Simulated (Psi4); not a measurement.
# C2H6S (SMILES CCS): BHLYP/def2-SVPD, part 2 of 2

Psi4 1.11. The steps go on from the part before.

## (3) The doublet anion: a single-point energy at UBHLYP/def2-SVPD

Input file job.dat:

```
memory 1600 MB

molecule system {
  -1 2
  C     -0.681060     0.352580    -0.582130
  C      0.639520    -0.221900    -0.114960
  S      0.539160    -1.132170     1.449440
  H     -1.434960    -0.430450    -0.679020
  H     -0.564240     0.844440    -1.552390
  H     -1.058220     1.094540     0.125580
  H      1.015160    -0.960450    -0.827390
  H      1.403980     0.552440    -0.028340
  H      0.140660    -0.099050     2.209210
  symmetry c1
  no_reorient
  no_com
}

set {
  basis def2-SVPD
  reference uks
  puream true
  e_convergence 1e-09
  d_convergence 1e-08
  scf_type pk
  dft_radial_points 99
  dft_spherical_points 590
  maxiter 100
}

e_tot, wfn = energy("bhhlyp", return_wfn=True)
print_variables()
```

Started as:

```
$ psi4 -i job.dat -o job.out -n 1
```

job.out:

```text
Psi4 1.11 release

   => Loading Basis Set <=

    Name: DEF2-SVPD
    Role: ORBITAL
    Keyword: BASIS

         ---------------------------------------------------------
                                   SCF
                              UKS Reference
                        1 Threads,   1525 MiB Core
         ---------------------------------------------------------

  ==> Geometry <==

    Molecular point group: c1
    Full point group: C1

    Geometry (in Angstrom), charge = -1, multiplicity = 2:

       Center              X                  Y                   Z               Mass
    ------------   -----------------  -----------------  -----------------  -----------------
         C           -0.681060000000     0.352580000000    -0.582130000000    12.000000000000
         C            0.639520000000    -0.221900000000    -0.114960000000    12.000000000000
         S            0.539160000000    -1.132170000000     1.449440000000    31.972071174400
         H           -1.434960000000    -0.430450000000    -0.679020000000     1.007825032230
         H           -0.564240000000     0.844440000000    -1.552390000000     1.007825032230
         H           -1.058220000000     1.094540000000     0.125580000000     1.007825032230
         H            1.015160000000    -0.960450000000    -0.827390000000     1.007825032230
         H            1.403980000000     0.552440000000    -0.028340000000     1.007825032230
         H            0.140660000000    -0.099050000000     2.209210000000     1.007825032230

  Running in c1 symmetry.

  Rotational constants: A =      0.94248  B =      0.12063  C =      0.11412 [cm^-1]
  Rotational constants: A =  28254.81055  B =   3616.40791  C =   3421.21796 [MHz]
  Nuclear repulsion =  107.631681041256996

  Charge       = -1
  Multiplicity = 2
  Electrons    = 35
  Nalpha       = 18
  Nbeta        = 17

  ==> Algorithm <==

  SCF Algorithm Type is PK.
  DIIS enabled.
  MOM disabled.
  Fractional occupation disabled.
  Guess Type is SAD.
  Energy threshold   = 1.00e-09
  Density threshold  = 1.00e-08
  Integral threshold = 1.00e-12

  ==> Primary Basis <==

  Basis Set: DEF2-SVPD
    Blend: DEF2-SVPD
    Number of shells: 51
    Number of basis functions: 115
    Number of Cartesian functions: 121
    Spherical Harmonics?: true
    Max angular momentum: 2

  ==> DFT Potential <==

   => LibXC <=

    Version 7.1.2

   => Composite Functional: BHANDHLYP <=

    BHandHLYP Hyb-GGA Exchange-Correlation Functional

    Defined through Gaussian implementation.

    Deriv               =              1
    GGA                 =           TRUE
    Meta                =          FALSE

    Exchange Hybrid     =           TRUE
    MP2 Hybrid          =          FALSE

   => Exchange Functionals <=

    0.5000         Becke 88

   => Exact (HF) Exchange <=

    0.5000               HF

   => Correlation Functionals <=

    1.0000   Lee, Yang & Parr

   => LibXC Density Thresholds  <==

    XC_HYB_GGA_XC_BHANDHLYP:  1.00E-15

   => Molecular Quadrature <=

    Radial Scheme          =       TREUTLER
    Pruning Scheme         =           NONE
    Nuclear Scheme         =       TREUTLER

    Blocking Scheme        =         OCTREE
    BS radius alpha        =              1
    Pruning alpha          =              1
    Radial Points          =             99
    Spherical Points       =            590
    Total Points           =         500548
    Total Blocks           =           3545
    Max Points             =            256
    Max Functions          =            114
    Weights Tolerance      =       1.00E-15

  ==> Integral Setup <==

  Using in-core PK algorithm.
   Calculation information:
      Number of atoms:                   9
      Number of AO shells:              51
      Number of primitives:             85
      Number of atomic orbitals:       121
      Number of basis functions:       115

      Integral cutoff                 1.00e-12
      Number of threads:                 1

  Performing in-core PK
  Using 44495570 doubles for integral storage.
  We computed 867183 shell quartets total.
  Whereas there are 879801 unique shell quartets.

  ==> DiskJK: Disk-Based J/K Matrices <==

    J tasked:                  Yes
    K tasked:                  Yes
    wK tasked:                  No
    Memory [MiB]:             1029
    Schwarz Cutoff:          1E-12

  Cached 7.2% of DFT collocation blocks in 0.112 [GiB].

  Minimum eigenvalue in the overlap matrix is 3.2788855851E-04.
  Reciprocal condition number of the overlap matrix is 3.2481390584E-05.
    Using symmetric orthogonalization.

  ==> Pre-Iterations <==

  SCF Guess: Superposition of Atomic Densities via on-the-fly atomic UHF (no occupation information).

   -------------------------
    Irrep   Nso     Nmo
   -------------------------
     A        115     115
   -------------------------
    Total     115     115
   -------------------------

  ==> Iterations <==

                        Total Energy        Delta E     RMS |[F,P]|

   @UKS iter SAD:  -477.38584084512769   -4.77386e+02   0.00000e+00
   @UKS iter   1:  -477.36129333740172    2.45475e-02   6.18119e-03 DIIS/ADIIS
   @UKS iter   2:  -477.25136726103040    1.09926e-01   7.52933e-03 DIIS/ADIIS
   @UKS iter   3:  -477.70669015529745   -4.55323e-01   5.51047e-04 DIIS/ADIIS
   @UKS iter   4:  -477.71144608118090   -4.75593e-03   3.97721e-04 DIIS/ADIIS
   @UKS iter   5:  -477.71358870930226   -2.14263e-03   1.37922e-04 DIIS/ADIIS
   @UKS iter   6:  -477.71463769672840   -1.04899e-03   6.96052e-05 DIIS
   @UKS iter   7:  -477.71523637574199   -5.98679e-04   3.98105e-05 DIIS
   @UKS iter   8:  -477.71571594515689   -4.79569e-04   3.19736e-05 DIIS
   @UKS iter   9:  -477.71615825480836   -4.42310e-04   2.93368e-05 DIIS
   @UKS iter  10:  -477.71653220142525   -3.73947e-04   2.64674e-05 DIIS
   @UKS iter  11:  -477.71692803562820   -3.95834e-04   2.47151e-05 DIIS
   @UKS iter  12:  -477.71750757332183   -5.79538e-04   3.76805e-05 DIIS
   @UKS iter  13:  -477.71749138239062    1.61909e-05   1.65429e-05 DIIS
   @UKS iter  14:  -477.71766857915759   -1.77197e-04   6.15886e-05 DIIS
   @UKS iter  15:  -477.71771564898535   -4.70698e-05   2.51485e-05 DIIS
   @UKS iter  16:  -477.71773688354409   -2.12346e-05   1.81877e-05 DIIS
   @UKS iter  17:  -477.71774234385060   -5.46031e-06   1.05208e-05 DIIS
   @UKS iter  18:  -477.71774495684315   -2.61299e-06   1.17693e-06 DIIS
   @UKS iter  19:  -477.71774513519028   -1.78347e-07   6.77311e-07 DIIS
   @UKS iter  20:  -477.71774515006797   -1.48777e-08   3.35782e-07 DIIS
   @UKS iter  21:  -477.71774515229635   -2.22838e-09   1.54754e-07 DIIS
   @UKS iter  22:  -477.71774515295351   -6.57167e-10   3.70377e-08 DIIS
   @UKS iter  23:  -477.71774515308817   -1.34662e-10   2.70175e-08 DIIS
   @UKS iter  24:  -477.71774515315070   -6.25278e-11   9.14577e-09 DIIS
  Energy and wave function converged.

  ==> Post-Iterations <==

   Electrons on quadrature grid:
      Nalpha   =   17.9999968615 ; deviation = -3.138e-06
      Nbeta    =   16.9999991516 ; deviation = -8.484e-07
      Ntotal   =   34.9999960131 ; deviation = -3.987e-06

   @Spin Contamination Metric:   9.154260710E-04
   @S^2 Expected:                7.500000000E-01
   @S^2 Observed:                7.509154261E-01
   @S   Expected:                5.000000000E-01
   @S   Observed:                5.000000000E-01

    Orbital Energies [Eh]
    ---------------------

    Alpha Occupied:

       1A    -89.850464     2A    -10.450756     3A    -10.425861
       4A     -8.151640     5A     -6.014688     6A     -6.011822
       7A     -6.007483     8A     -0.738477     9A     -0.630518
      10A     -0.522628    11A     -0.371741    12A     -0.337860
      13A     -0.306328    14A     -0.273671    15A     -0.248213
      16A     -0.208203    17A     -0.117233    18A      0.098647

    Alpha Virtual:

      19A      0.174605    20A      0.190401    21A      0.193789
      22A      0.207539    23A      0.241932    24A      0.268663
      25A      0.279557    26A      0.286578    27A      0.292232
      28A      0.297897    29A      0.323436    30A      0.338433
      31A      0.352842    32A      0.366885    33A      0.370142
      34A      0.391096    35A      0.413470    36A      0.428948
      37A      0.451425    38A      0.460425    39A      0.487793
      40A      0.492773    41A      0.506486    42A      0.514954
      43A      0.530110    44A      0.534135    45A      0.541168
      46A      0.551195    47A      0.555723    48A      0.559451
      49A      0.566072    50A      0.572345    51A      0.586865
      52A      0.594126    53A      0.610857    54A      0.619426
      55A      0.633114    56A      0.650129    57A      0.660325
      58A      0.672554    59A      0.693438    60A      0.706974
      61A      0.719837    62A      0.727533    63A      0.736411
      64A      0.764944    65A      0.969893    66A      1.002080
      67A      1.021018    68A      1.050900    69A      1.090376
      70A      1.108368    71A      1.139285    72A      1.164721
      73A      1.169808    74A      1.196912    75A      1.210267
      76A      1.239590    77A      1.265125    78A      1.287480
      79A      1.295518    80A      1.316957    81A      1.345452
      82A      1.385970    83A      1.486963    84A      1.500125
      85A      1.555960    86A      1.595992    87A      1.629894
      88A      1.830958    89A      1.839820    90A      1.875526
      91A      1.934928    92A      1.940922    93A      2.000329
      94A      2.058472    95A      2.084399    96A      2.155904
      97A      2.216826    98A      2.244798    99A      2.257271
     100A      2.284061   101A      2.340210   102A      2.417783
     103A      2.476949   104A      2.562027   105A      2.587663
     106A      2.682657   107A      2.758279   108A      2.809316
     109A      2.904841   110A      2.913252   111A      3.127625
     112A      3.279006   113A      3.337787   114A      3.378866
     115A      3.440299

    Beta Occupied:

       1A    -89.849709     2A    -10.448920     3A    -10.424285
       4A     -8.150684     5A     -6.012561     6A     -6.011397
       7A     -6.007059     8A     -0.735701     9A     -0.626354
      10A     -0.516468    11A     -0.369517    12A     -0.336030
      13A     -0.301986    14A     -0.271263    15A     -0.245516
      16A     -0.204928    17A     -0.115679

    Beta Virtual:

      18A      0.176049    19A      0.178255    20A      0.198472
      21A      0.202667    22A      0.215402    23A      0.242024
      24A      0.275510    25A      0.281997    26A      0.289536
      27A      0.294448    28A      0.299896    29A      0.322724
      30A      0.338056    31A      0.354659    32A      0.367756
      33A      0.369713    34A      0.392157    35A      0.414507
      36A      0.428433    37A      0.451188    38A      0.463030
      39A      0.487471    40A      0.496100    41A      0.506133
      42A      0.517286    43A      0.529941    44A      0.534853
      45A      0.540375    46A      0.550363    47A      0.556375
      48A      0.559596    49A      0.565492    50A      0.570906
      51A      0.585303    52A      0.592730    53A      0.609631
      54A      0.617660    55A      0.631166    56A      0.647743
      57A      0.658448    58A      0.670503    59A      0.691272
      60A      0.704615    61A      0.718477    62A      0.726813
      63A      0.735002    64A      0.762708    65A      0.970430
      66A      1.003526    67A      1.020408    68A      1.051979
      69A      1.090560    70A      1.108168    71A      1.139236
      72A      1.164431    73A      1.169471    74A      1.196982
      75A      1.211190    76A      1.240212    77A      1.264615
      78A      1.288088    79A      1.297405    80A      1.318889
      81A      1.345572    82A      1.386199    83A      1.488176
      84A      1.500569    85A      1.556298    86A      1.595857
      87A      1.632351    88A      1.830855    89A      1.840137
      90A      1.875637    91A      1.934524    92A      1.941465
      93A      2.002143    94A      2.059679    95A      2.084565
      96A      2.157404    97A      2.217167    98A      2.244977
      99A      2.258015   100A      2.284281   101A      2.340814
     102A      2.418642   103A      2.476928   104A      2.562730
     105A      2.591671   106A      2.682927   107A      2.759138
     108A      2.811143   109A      2.905377   110A      2.914583
     111A      3.128974   112A      3.280470   113A      3.339012
     114A      3.379658   115A      3.441255

    Final Occupation by Irrep:
              A
    DOCC [    17 ]
    SOCC [     1 ]
    NA   [    18 ]
    NB   [    17 ]

  @UKS Final Energy:  -477.71774515315070

   => Energetics <=

    Nuclear Repulsion Energy =            107.6316810412569964
    One-Electron Energy =                -875.1620442667889392
    Two-Electron Energy =                 309.8406679219435205
    DFT Exchange-Correlation Energy =     -20.0280498495622972
    Empirical Dispersion Energy =           0.0000000000000000
    VV10 Nonlocal Energy =                  0.0000000000000000
    Total Energy =                       -477.7177451531507018

  UHF NO Occupations:
  HONO-2 :   16  A 1.9998798
  HONO-1 :   17  A 1.9997796
  HONO-0 :   18  A 1.0000000
  LUNO+0 :   19  A 0.0002204
  LUNO+1 :   20  A 0.0001202
  LUNO+2 :   21  A 0.0000500
  LUNO+3 :   22  A 0.0000327

Computation Completed

Properties will be evaluated at   0.000000,   0.000000,   0.000000 [a0]

Properties computed using the SCF density matrix

 Multipole Moments:

 ------------------------------------------------------------------------------------
     Multipole            Electronic (a.u.)      Nuclear  (a.u.)        Total (a.u.)
 ------------------------------------------------------------------------------------

 L = 1.  Multiply by 2.5417464519 to convert [e a0] to [Debye]
 Dipole X            :        -15.6749758           14.8904750           -0.7845008
 Dipole Y            :         31.3096273          -30.8576592            0.4519682
 Dipole Z            :        -36.1289057           34.4991236           -1.6297821
 Magnitude           :                                                    1.8643783

 ------------------------------------------------------------------------------------

	total time  =         55 seconds =       0.92 minutes

  Variable Map:
  ----------------------------------------------------------------------------
  "CURRENT ENERGY"              =>    -477.717745153151
  "CURRENT REFERENCE ENERGY"    =>    -477.717745153151
  "DD SOLVATION ENERGY"         =>       0.000000000000
  "DFT FUNCTIONAL TOTAL ENERGY" =>    -477.717745153151
  "DFT TOTAL ENERGY"            =>    -477.717745153151
  "DFT VV10 ENERGY"             =>       0.000000000000
  "DFT XC ENERGY"               =>     -20.028049849562
  "GRID ELECTRONS ALPHA"        =>      17.999996861548
  "GRID ELECTRONS BETA"         =>      16.999999151586
  "GRID ELECTRONS TOTAL"        =>      34.999996013134
  "NUCLEAR REPULSION ENERGY"    =>     107.631681041257
  "ONE-ELECTRON ENERGY"         =>    -875.162044266789
  "PCM POLARIZATION ENERGY"     =>       0.000000000000
  "PE ENERGY"                   =>       0.000000000000
  "SCF ITERATION ENERGY"        =>    -477.717745153151
  "SCF ITERATIONS"              =>      24.000000000000
  "SCF TOTAL ENERGY"            =>    -477.717745153151
  "TWO-ELECTRON ENERGY"         =>     309.840667921944
  "XC GRID RADIAL POINTS"       =>      99.000000000000
  "XC GRID SPHERICAL POINTS"    =>     590.000000000000
  "XC GRID TOTAL POINTS"        =>  500548.000000000000

  Array Variable Map:
  ----------------------------------------------------------------------------
  "CURRENT DIPOLE"              =>      -0.784500831105 ... -1.629782143726 1 by 3
  "SCF DIPOLE"                  =>      -0.784500831105 ... -1.629782143726 1 by 3
  "SCF TOTAL ENERGIES"          =>    -477.385840845128 ... -477.717745153151 1 by 25

    Psi4 run time: 0:00:56.07
```

Run time: 57 s. Hardware: 1 thread of Intel Xeon 6975P-C (Granite Rapids), shared host; peak memory 0.69 GiB.

## (4) Summary of results

The summary covers parts 1 to 2.

Level: BHLYP/def2-SVPD.

```
                                         quantity          value
                      singlet C2H6S: total energy  -477.78315 Eh
                     singlet C2H6S: dipole moment         1.73 D
                       singlet C2H6S: HOMO energy       -7.93 eV
                       singlet C2H6S: LUMO energy        0.86 eV
                     singlet C2H6S: HOMO–LUMO gap        8.79 eV
          singlet C2H6S: largest force on an atom     0.217 eV/Å
                      doublet anion: total energy  -477.71775 Eh
doublet anion: HOMO energy (highest over α and β)        2.68 eV
 doublet anion: LUMO energy (lowest over α and β)        4.75 eV
                              doublet anion: ⟨S²⟩          0.751
vertical electron affinity (to the doublet anion)      -1.780 eV
```

In words: The anion lies 1.78 eV (41 kcal/mol) above the neutral: the electron isn't bound at this level, and such a value depends on the basis. The HOMO (doublet anion) lies at positive energy, 2.68 eV; only total energies tell whether the electron is bound.
